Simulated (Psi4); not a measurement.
**SF2 (sulfur difluoride) at PBE0/def2-SVP**

Aim: the vertical ionisation energy of SF2 (sulfur difluoride) at PBE0/def2-SVP, from 2 runs. 

Program for the calculation: Psi4 1.11.

4 further runs of the same task are left out: 4 set aside as unsound or not needed. Runs told in other sessions of the task aren't counted.

**1. The structure to begin with**

SF2 has 3 atoms, charge 0, and is taken as a singlet. As SMILES, `FSF`. The shape is that of a PBE0-D4/def2-TZVP optimisation.

Bond lengths: F1–S2 1.590 Å, S2–F3 1.590 Å. Angles: F1–S2–F3 98.6°.

**2. A single-point energy at PBE0/def2-SVP**

The input, job.in:

```
memory 1.6 GB

molecule {
  0 1
  F      0.83174406     2.10978473     0.69050593
  S     -1.13759623     0.23910705    -0.59573616
  F      0.30583328    -2.34887288    -0.09476977
  units bohr
  symmetry c1
}

set globals {
  puream true
  scf_type pk
  dft_radial_points 99
  dft_spherical_points 590
  d_convergence 1e-05
  e_convergence 1e-05
}

result = energy('pbe0/def2-SVP')
```

Command:

```
psi4 job.in job.out -n 1
```

job.out:

```text
[...]
  Running in c1 symmetry.
[...]
  Nuclear repulsion =  113.601141045020285
[...]
  Multiplicity = 1
[...]
  Nalpha       = 17
  Nbeta        = 17
[...]
    Number of basis functions: 46
[...]
   @RKS iter   1:  -597.15296076692402   -1.09807e-01   7.65639e-03 DIIS/ADIIS
[...]
   @RKS iter   6:  -597.19257450080738   -2.40557e-07   2.48349e-06 DIIS
[...]
    Orbital Energies [Eh]
    ---------------------
    Doubly Occupied:
       1A    -89.137543     2A    -24.811168     3A    -24.811096
       4A     -8.129746     5A     -6.075723     6A     -6.070932
       7A     -6.055795     8A     -1.281806     9A     -1.235709
      10A     -0.752288    11A     -0.579870    12A     -0.539146
      13A     -0.522069    14A     -0.471867    15A     -0.456775
      16A     -0.439371    17A     -0.259687
[...]
  @RKS Final Energy:  -597.19257450080738
   => Energetics <=
    Nuclear Repulsion Energy =            113.6011410450202845
    One-Electron Energy =               -1053.4890208633871680
    Two-Electron Energy =                 377.7078677541124421
    DFT Exchange-Correlation Energy =     -35.0125624365530541
    Empirical Dispersion Energy =           0.0000000000000000
    VV10 Nonlocal Energy =                  0.0000000000000000
    Total Energy =                       -597.1925745008074955
[...]
 Multipole Moments:
 ------------------------------------------------------------------------------------
     Multipole            Electronic (a.u.)      Nuclear  (a.u.)        Total (a.u.)
 ------------------------------------------------------------------------------------
 L = 1.  Multiply by 2.5417464519 to convert [e a0] to [Debye]
 Dipole X            :          0.3824462           -0.8932284           -0.5107823
 Dipole Y            :         -0.0715726            0.1671378            0.0955652
 Dipole Z            :         -0.0000000            0.0000000           -0.0000000
 Magnitude           :                                                    0.5196453
[...]
```

Run time: 4.5 s. Hardware: 1 thread of Intel Xeon Platinum 8259CL at 2.50GHz (Skylake/Cascade Lake), shared host; peak memory 0.41 GiB.

**3. The doublet cation, same level**

The input, calc.dat:

```
memory 1.6 GB

molecule {
  1 2
  F      0.83174406     2.10978473     0.69050593
  S     -1.13759623     0.23910705    -0.59573616
  F      0.30583328    -2.34887288    -0.09476977
  units au
  symmetry c1
}

set {
  basis                def2-SVP
  reference            uks
  puream               true
  scf_type             pk
  dft_radial_points    99
  dft_spherical_points 590
  d_convergence        1e-05
  e_convergence        1e-05
  maxiter              100
}

energy("pbe0")
```

Command:

```
psi4 -i calc.dat -o calc.out -n 1
```

calc.out:

```text
[...]
  Running in c1 symmetry.
[...]
  Nuclear repulsion =  113.601141045020285
[...]
  Multiplicity = 2
[...]
  Nalpha       = 17
  Nbeta        = 16
[...]
    Number of basis functions: 46
[...]
   @UKS iter   1:  -596.74142512648041    3.01728e-01   9.07609e-03 DIIS/ADIIS
[...]
   @UKS iter   7:  -596.81768877419427   -2.56698e-07   2.52666e-06 DIIS
[...]
   @S^2 Observed:                7.539195844E-01
[...]
    Orbital Energies [Eh]
    ---------------------
    Alpha Occupied:
       1A    -89.556689     2A    -25.153372     3A    -25.153242
       4A     -8.540551     5A     -6.482148     6A     -6.480869
       7A     -6.476987     8A     -1.618405     9A     -1.566794
      10A     -1.111113    11A     -0.905325    12A     -0.867782
      13A     -0.867380    14A     -0.802935    15A     -0.772543
      16A     -0.772091    17A     -0.642650
    Alpha Virtual:
      18A     -0.384817    19A     -0.347210    20A      0.008618
      21A      0.208909    22A      0.216793    23A      0.217091
      24A      0.283898    25A      0.311037    26A      0.340880
[...]
  @UKS Final Energy:  -596.81768877419427
   => Energetics <=
    Nuclear Repulsion Energy =            113.6011410450202845
    One-Electron Energy =               -1041.5416801224980645
    Two-Electron Energy =                 365.8032197918923885
    DFT Exchange-Correlation Energy =     -34.6803694886089460
    Empirical Dispersion Energy =           0.0000000000000000
    VV10 Nonlocal Energy =                  0.0000000000000000
    Total Energy =                       -596.8176887741942664
  UHF NO Occupations:
  HONO-2 :   15  A 1.9998071
  HONO-1 :   16  A 1.9984346
[...]
 Multipole Moments:
 ------------------------------------------------------------------------------------
     Multipole            Electronic (a.u.)      Nuclear  (a.u.)        Total (a.u.)
 ------------------------------------------------------------------------------------
 L = 1.  Multiply by 2.5417464519 to convert [e a0] to [Debye]
 Dipole X            :         -0.1870496           -0.8932284           -1.0802781
 Dipole Y            :          0.0352937            0.1671378            0.2024315
 Dipole Z            :         -0.0000000            0.0000000           -0.0000000
 Magnitude           :                                                    1.0990811
[...]
```

It took 6 s on 1 thread of Intel Xeon Platinum 8259CL at 2.50GHz (Skylake/Cascade Lake), shared host; peak memory 0.41 GiB.

**4. What came out**

At PBE0/def2-SVP:

```
                                          quantity          value
                         singlet SF2: total energy  -597.19257 Eh
                        singlet SF2: dipole moment         1.32 D
                          singlet SF2: HOMO energy       -7.07 eV
                          singlet SF2: LUMO energy       -1.26 eV
                        singlet SF2: HOMO–LUMO gap        5.81 eV
                      doublet cation: total energy  -596.81769 Eh
doublet cation: HOMO energy (highest over α and β)      -17.49 eV
 doublet cation: LUMO energy (lowest over α and β)      -13.26 eV
                              doublet cation: ⟨S²⟩          0.754
vertical ionisation energy (to the doublet cation)      10.201 eV
```

What this shows: Removing an electron at fixed nuclei costs 10.20 eV (984 kJ/mol). The negative HOMO energy of the first species, 7.07 eV, lies 3.13 eV below that difference.
